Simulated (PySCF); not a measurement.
Match each property card to its molecule.

Structures:
1. `O=C1C=CC=C1`
2. `C(/C=C\B(Cl)Cl)=C`
3. `[H][Ge]([H])([H])[CH]=C`
4. `CCN=C=O`
5. `N[SiH2][SiH2]P`

Card P (geometry PBE0-D3(BJ)/def2-SVP):
- Rotational constants A, B, C: 3.363, 0.902, 0.711 GHz
- Static isotropic polarisability (CAM-B3LYP/def2-SVPD): 100.8 au
- HOMO energy (CAM-B3LYP/def2-SVPD): -8.62 eV
- Strongest line among the 10 lowest singlet transitions (TDDFT CAM-B3LYP/def2-SVPD): S1 at 4.69 eV (265 nm, f = 0.641)
- Vertical ionisation energy (ΔSCF CAM-B3LYP/def2-SVPD): 9.29 eV
- Point group: Cs
- 13C chemical shifts (computed TMS as zero) by class (GIAO PBE0/pcSseg-1): 166.3 (1 C), 143.4 (1 C), 139.8 (1 C), 133.2 (1 C) ppm

Card Q (geometry PBE0-D3(BJ)/def2-SVP):
* Rotational constants A, B, C: 32.863, 3.760, 3.522 GHz
* Static isotropic polarisability (CAM-B3LYP/def2-SVPD): 57.7 au
* Strongest line among the 15 lowest singlet transitions (TDDFT CAM-B3LYP/def2-SVPD): S2 at 6.96 eV (178 nm, f = 0.308)
* Largest of the computed one-bond spin–spin couplings (means over like bonds) (PBE/pcJ-1 (pcSseg-1 on Ge)): 13C–1H +153.7, 13C–1H +152.3, 13C–1H +149.3, 13C–13C +65.2 Hz
* Isotropic shieldings of nuclei other than C and H, by class (GIAO B3LYP/pcSseg-1 (pcSseg-2 on Ge)): 1547 (1 Ge) ppm

Card R (geometry PBE0-D3(BJ)/def2-SVP):
- Rotational constants A, B, C: 8.176, 3.958, 2.667 GHz
- Static isotropic polarisability (CAM-B3LYP/def2-SVPD): 57.1 au
- Vertical ionisation energy (ΔSCF CAM-B3LYP/def2-SVPD): 9.42 eV
- HOMO energy (CAM-B3LYP/def2-SVPD): -8.55 eV
- Isotropic shieldings of nuclei other than C and H, by class (GIAO HF/pcSseg-2): -362 (1 O) ppm
- Point group: C2v

Card S (geometry PBE0-D3(BJ)/def2-SVP):
- Rotational constants A, B, C: 4.646, 1.898, 1.437 GHz
- Static isotropic polarisability (wB97X-D/def2-SVPD): 95.1 au
- Point group: C1
- Core binding energies (ΔSCF SCAN, pcX-2 on the ionised atom, pcseg-1 elsewhere, spin-free X2C, 2p3/2 from a spin–orbit splitting computed afterwards within the 2p shell): Si2p3/2 106.3, Si2p3/2 106.6, P2p3/2 136.1, N1s 404.6, Si1s 1846.0, Si1s 1846.4, P1s 2149.7 eV
- Dipole moment (wB97X-D/def2-SVPD): 0.80 D
- Strongest line among the 10 lowest singlet transitions (TDDFT wB97X-D/def2-SVPD): S6 at 7.01 eV (177 nm, f = 0.115)

Card T (geometry PBE0-D3(BJ)/def2-SVP):
* Rotational constants A, B, C: 15.864, 2.842, 2.486 GHz
* Static isotropic polarisability (PBE0/def2-SVPD): 47.1 au
* Dipole moment (PBE0/def2-SVPD): 3.29 D
* Core binding energies (ΔSCF SCAN, pcX-2 on the ionised atom, pcseg-1 elsewhere, spin-free X2C): C1s 291.3, C1s 292.8, C1s 294.6, N1s 405.8, O1s 539.0 eV
* 13C chemical shifts (computed TMS as zero) by class (GIAO B97-2/pcSseg-2): 123.3 (1 C), 40.5 (1 C), 20.6 (1 C) ppm

Species are written as SMILES; each is one conformer at its optimised geometry, gas phase, non-relativistic unless stated. Electronic properties by PySCF. NMR classes are plain means over equivalent atoms (diastereotopic ones count apart unless rotation or inversion swaps them), as if these changed places fast.

Which card belongs to which structure?

P = 2, Q = 3, R = 1, S = 5, T = 4. What ties each card to its structure:
- 1 (card R), C5H4O, monoisotopic mass 80.0 u, 6 heavy atoms: point group C2v; an asymmetric top with C = 2.667 GHz; polarisability 57.1 au for 42 electrons.
- 2 (card P), C4H5BCl2, monoisotopic mass 134.0 u, 7 heavy atoms: 4 C in 4 classes; the least shielded carbon (166.3 ppm) is an alkene CH carbon; an asymmetric top with C = 0.711 GHz, the lowest such constant on the cards; polarisability 100.8 au for 68 electrons.
- 3 (card Q), C2H6Ge, monoisotopic mass 104.0 u, 3 heavy atoms: an asymmetric top with C = 3.522 GHz, the highest such constant on the cards; polarisability 57.7 au for 50 electrons.
- 4 (card T), C3H5NO, monoisotopic mass 71.0 u, 5 heavy atoms: 3 C in 3 classes; core lines of C, N and O; the least shielded carbon (123.3 ppm) is an isocyanate carbon; an asymmetric top with C = 2.486 GHz; polarisability 47.1 au for 38 electrons; dipole 3.29 D.
- 5 (card S), H8NPSi2, monoisotopic mass 109.0 u, 4 heavy atoms: core lines of N, P and Si; point group C1; an asymmetric top with C = 1.437 GHz; polarisability 95.1 au for 58 electrons; dipole 0.80 D.

Timing: 17 timed runs behind this (inputs of 9 to 12 atoms) took 6.4 to 97 s of wall time each (median 21 s), on one thread of Arm Neoverse V1 (where recorded). Of these: B3LYP/pcSseg-1 Ge:pcSseg-2 NMR shielding (9 atoms), 6.4 s; PBE/pcJ-1 Ge:pcSseg-1 indirect spin-spin coupling (9 atoms), 14 s; B97-2/pcSseg-2 NMR shielding (10 atoms), 19 s; TDDFT PBE0/def2-SVPD (10 atoms), 34 s; PBE0-D3(BJ)/def2-SVP geometry optimisation (5 runs, 9 to 12 atoms), 12 to 72 s each; TDDFT CAM-B3LYP/def2-SVPD (3 runs, 9 to 12 atoms), 11 to 97 s each. Each time covers all that its run computed. Some hosts were shared with other jobs, which can slow a run.
